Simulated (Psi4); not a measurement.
# C3H4F2 (SMILES F/C=C\CF), step by step

Wanted: a geometry optimisation (singlet C3H4F2, B3LYP/def2-SVPD), then a single-point energy (doublet [C3H4F2]+, UB3LYP/def2-SVPD), then a geometry optimisation (doublet [C3H4F2]+, UB3LYP/def2-SVPD), then the energy (doublet [C3H4F2]−, UB3LYP/def2-SVPD), then a geometry optimisation (doublet [C3H4F2]−, UB3LYP/def2-SVPD) of C3H4F2. 

Program for the calculation: Psi4 1.11.

### Step 1. The molecule

C3H4F2: 9 atoms, total charge 0, spin state singlet. As SMILES, `F/C=C\CF`. Geometry: relaxed at PBE0-D4/def2-TZVP. This is one conformer, not always the lowest. The run starts from this shape.

Bond lengths: F1–C2 1.336 Å, C2–C3 1.320 Å, C3–C4 1.485 Å, C4–F5 1.387 Å, C2–H6 1.084 Å, C3–H7 1.084 Å, C4–H8 1.095 Å, C4–H9 1.091 Å. Some angles: F1–C2–C3 122.6°, C2–C3–C4 124.9°, C3–C4–F5 109.9°, F1–C2–H6 112.2°, C3–C2–H6 125.2°, C2–C3–H7 117.2°, C4–C3–H7 117.9°, C3–C4–H8 111.0°, C3–C4–H9 111.5°, F5–C4–H8 107.0°.

### Step 2. A geometry optimisation at B3LYP/def2-SVPD (density fitting) (run 1)

Contents of c3h4f2.xyz:

```xyz
9
C3H4F2
F     -1.771300     0.696200    -0.764200
C     -0.756800    -0.083800    -1.148800
C      0.269900    -0.355400    -0.364300
C      0.439500     0.155200     1.019400
F      1.656600     0.811400     1.133700
H     -0.888900    -0.458700    -2.156900
H      1.042400    -1.001300    -0.765600
H      0.449800    -0.666700     1.742700
H     -0.352600     0.856800     1.286900
```

Contents of run.py:

```python
import psi4

psi4.set_memory(1600000000)
psi4.set_num_threads(1)
psi4.core.set_output_file('run.log', False)

with open('c3h4f2.xyz') as f:
    atoms = ''.join(f.readlines()[2:])
geom = psi4.geometry('0 1\n' + atoms + 'symmetry c1')

psi4.set_options({
    'basis': 'def2-SVPD',
})

result = psi4.optimize('b3lyp')
print('E =', round(result, 9))
print(geom.to_string(dtype='xyz', units='Angstrom'))
```

Started as:

```
$ python run.py
```

run.log:

```text
[...]
  Running in c1 symmetry.
[...]
  Nuclear repulsion =  168.442552110584870
[...]
  Multiplicity = 1
[...]
  Nalpha       = 20
  Nbeta        = 20
[...]
    Number of basis functions: 138
[...]
   @DF-RKS iter   1:  -315.95120227925992   -2.33620e-01   4.59857e-03 ADIIS/DIIS
[...]
   @DF-RKS iter   7:  -316.15985656316627   -4.66116e-12   4.57844e-09 DIIS
[...]
    Orbital Energies [Eh]
    ---------------------
    Doubly Occupied:
       1A    -24.727420     2A    -24.686631     3A    -10.292926
       4A    -10.280661     5A    -10.213782     6A     -1.228522
       7A     -1.178769     8A     -0.807048     9A     -0.702075
      10A     -0.607149    11A     -0.553147    12A     -0.527208
      13A     -0.505364    14A     -0.486847    15A     -0.482153
      16A     -0.440689    17A     -0.406817    18A     -0.361790
      19A     -0.359613    20A     -0.286452
[...]
  @DF-RKS Final Energy:  -316.15985656316627
   => Energetics <=
    Nuclear Repulsion Energy =            167.1233260879473335
    One-Electron Energy =                -765.8943207012526955
    Two-Electron Energy =                 313.8124260295400632
    DFT Exchange-Correlation Energy =     -31.2012879794010232
    Empirical Dispersion Energy =           0.0000000000000000
    VV10 Nonlocal Energy =                  0.0000000000000000
    Total Energy =                       -316.1598565631662723
[...]
 Multipole Moments:
 ------------------------------------------------------------------------------------
     Multipole            Electronic (a.u.)      Nuclear  (a.u.)        Total (a.u.)
 ------------------------------------------------------------------------------------
 L = 1.  Multiply by 2.5417464519 to convert [e a0] to [Debye]
 Dipole X            :         -0.6959885            0.4225133           -0.2734752
 Dipole Y            :          2.5418511           -3.2389928           -0.6971417
 Dipole Z            :         -0.0457886           -0.2421724           -0.2879610
 Magnitude           :                                                    0.8023196
[...]
  -Total Gradient:
     Atom            X                  Y                   Z
    ------   -----------------  -----------------  -----------------
       1       -0.000033156339     0.000047610019    -0.000012490748
       2        0.000068551640    -0.000124208313    -0.000027262097
       3       -0.000018629244     0.000024478147    -0.000009427929
       4        0.000016745332     0.000002317950     0.000019104391
       5       -0.000032785271    -0.000008035804     0.000013495248
       6        0.000035615506     0.000005115247    -0.000009417222
       7        0.000029260282     0.000023468962     0.000004812925
       8       -0.000029776435    -0.000002111855     0.000003725353
       9       -0.000038206421     0.000001774632    -0.000013474489
[...]
    Final optimized geometry and variables:
    Molecular point group: c1
    Full point group: C1
    Geometry (in Angstrom), charge = 0, multiplicity = 1:
    F           -1.748909146826     0.395972086673    -0.791027428418
    C           -0.727759114727    -0.395052864160    -1.173842272630
    C            0.300048642948    -0.672440794425    -0.375398904523
    C            0.473595589160    -0.159503108683     1.016904336645
    F            1.698698485156     0.513758603702     1.123238345222
    H           -0.858039884875    -0.772487061109    -2.188308640545
    H            1.076790952675    -1.326338492811    -0.776634730679
    H            0.503198939515    -0.984383033177     1.746183552109
    H           -0.321780362777     0.543611795787     1.294730499684
[...]
```

The script printed:

```text
Some dependencies such as QCElemental have not yet finished migration to pydantic v2. If issues are encountered please downgrade pydantic or upgrade QCElemental as appropriate
	Previous geometry is closer to target in internal coordinates, so using that one.

	Best geometry has RMS(Delta(q)) = 8.34e-08

	Previous geometry is closer to target in internal coordinates, so using that one.

	Best geometry has RMS(Delta(q)) = 3.65e-08

Optimizer: Optimization complete!
E = -316.159856563
9
0 1 C3F2H4
F                    -1.748909146826     0.395972086673    -0.791027428418
C                    -0.727759114727    -0.395052864160    -1.173842272630
C                     0.300048642948    -0.672440794425    -0.375398904523
C                     0.473595589160    -0.159503108683     1.016904336645
F                     1.698698485156     0.513758603702     1.123238345222
H                    -0.858039884875    -0.772487061109    -2.188308640545
H                     1.076790952675    -1.326338492811    -0.776634730679
H                     0.503198939515    -0.984383033177     1.746183552109
H                    -0.321780362777     0.543611795787     1.294730499684
```

It took 82 s on 1 thread of AMD EPYC 7R43 (Zen 3), shared host; peak memory 1 GiB.

Steps, from the record of the run:

| step | energy from the first frame kept (eV) | largest force (eV/Å) |
| --- | --- | --- |
| 0 | 0.0000 | 0.4827 |
| 1 | -0.0145 | 0.1717 |
| 2 | -0.0151 | 0.0797 |
| 3 | -0.0152 | 0.0103 |
| 4 | -0.0152 | 0.0074 |

After the run. Bond lengths: F1–C2 1.347 Å, C2–C3 1.331 Å, C3–C4 1.494 Å, C4–F5 1.402 Å, C2–H6 1.090 Å, C3–H7 1.092 Å, C4–H8 1.101 Å, C4–H9 1.097 Å. Some angles: F1–C2–C3 122.5°, C2–C3–C4 125.3°, C3–C4–F5 109.7°, F1–C2–H6 112.2°, C3–C2–H6 125.3°, C2–C3–H7 117.0°, C4–C3–H7 117.7°, C3–C4–H8 111.3°, C3–C4–H9 111.8°, F5–C4–H8 106.6°.

### Step 3. The doublet cation: the energy at UB3LYP/def2-SVPD (density fitting) (run 2)

Contents of c3h4f2.xyz:

```xyz
9
C3H4F2
F     -1.780888     0.702966    -0.775604
C     -0.759738    -0.088059    -1.158419
C      0.268070    -0.365447    -0.359976
C      0.441617     0.147491     1.032328
F      1.666720     0.820753     1.138662
H     -0.890019    -0.465493    -2.172885
H      1.044812    -1.019345    -0.761211
H      0.471220    -0.677389     1.761607
H     -0.353759     0.850606     1.310154
```

Contents of run.py:

```python
import psi4

psi4.set_memory('1600 MB')
psi4.set_num_threads(1)
psi4.core.set_output_file('psi4.out', False)

with open('c3h4f2.xyz') as f:
    atoms = ''.join(f.readlines()[2:])
mol = psi4.geometry('1 2\n' + atoms + 'symmetry c1')

psi4.set_options({
    'basis': 'def2-SVPD',
    'reference': 'uks',
})

result, w = psi4.energy('b3lyp', return_wfn=True)
print('E =', round(result, 9))
for k, v in sorted(psi4.core.scalar_variables().items()):
    print(f'{k:45s} {v:18.10f}')
```

Started as:

```
$ python run.py
```

psi4.out:

```text
[...]
  Running in c1 symmetry.
[...]
  Nuclear repulsion =  167.123304561815900
[...]
  Multiplicity = 2
[...]
  Nalpha       = 20
  Nbeta        = 19
[...]
    Number of basis functions: 138
[...]
   @DF-UKS iter   1:  -315.68966947719628   -3.60433e-02   3.00985e-03 DIIS/ADIIS
[...]
   @DF-UKS iter  11:  -315.77587588444112   -2.55878e-08   5.23048e-07 DIIS
[...]
   @S^2 Observed:                7.521301878E-01
[...]
    Orbital Energies [Eh]
    ---------------------
    Alpha Occupied:
       1A    -25.014469     2A    -24.906887     3A    -10.609487
       4A    -10.532917     5A    -10.514341     6A     -1.506321
       7A     -1.395449     8A     -1.112014     9A     -0.959941
      10A     -0.873438    11A     -0.824075    12A     -0.786775
      13A     -0.771851    14A     -0.726310    15A     -0.721357
      16A     -0.688774    17A     -0.674886    18A     -0.603977
      19A     -0.591022    20A     -0.571676
    Alpha Virtual:
      21A     -0.314777    22A     -0.190740    23A     -0.156515
      24A     -0.132497    25A     -0.119277    26A     -0.116651
[...]
  @DF-UKS Final Energy:  -315.77587588444112
   => Energetics <=
    Nuclear Repulsion Energy =            167.1233045618158997
    One-Electron Energy =                -755.5837489694399665
    Two-Electron Energy =                 303.5988049450127733
    DFT Exchange-Correlation Energy =     -30.9142364218297736
    Empirical Dispersion Energy =           0.0000000000000000
    VV10 Nonlocal Energy =                  0.0000000000000000
    Total Energy =                       -315.7758758844411204
[...]
 Multipole Moments:
 ------------------------------------------------------------------------------------
     Multipole            Electronic (a.u.)      Nuclear  (a.u.)        Total (a.u.)
 ------------------------------------------------------------------------------------
 L = 1.  Multiply by 2.5417464519 to convert [e a0] to [Debye]
 Dipole X            :         -0.9309701            0.4225124           -0.5084577
 Dipole Y            :          1.8513260           -3.2389934           -1.3876674
 Dipole Z            :         -0.7341758           -0.2421720           -0.9763479
 Magnitude           :                                                    1.7712722
[...]
```

The script printed:

```text
E = -315.775875884
CURRENT ENERGY                                   -315.7758758844
CURRENT REFERENCE ENERGY                         -315.7758758844
DD SOLVATION ENERGY                                 0.0000000000
DFT FUNCTIONAL TOTAL ENERGY                      -315.7758758844
DFT TOTAL ENERGY                                 -315.7758758844
DFT VV10 ENERGY                                     0.0000000000
DFT XC ENERGY                                     -30.9142364218
GRID ELECTRONS ALPHA                               20.0000024381
GRID ELECTRONS BETA                                19.0000000066
GRID ELECTRONS TOTAL                               39.0000024447
NUCLEAR REPULSION ENERGY                          167.1233045618
ONE-ELECTRON ENERGY                              -755.5837489694
PCM POLARIZATION ENERGY                             0.0000000000
PE ENERGY                                           0.0000000000
SCF ITERATION ENERGY                             -315.7758758844
SCF ITERATIONS                                     11.0000000000
SCF TOTAL ENERGY                                 -315.7758758844
TWO-ELECTRON ENERGY                               303.5988049450
XC GRID RADIAL POINTS                              75.0000000000
XC GRID SPHERICAL POINTS                          302.0000000000
XC GRID TOTAL POINTS                           194975.0000000000
```

Run time: 32 s. Hardware: 1 thread of AMD EPYC 7R43 (Zen 3), shared host; peak memory 0.96 GiB.

(Part 1 of 2 ends here.)
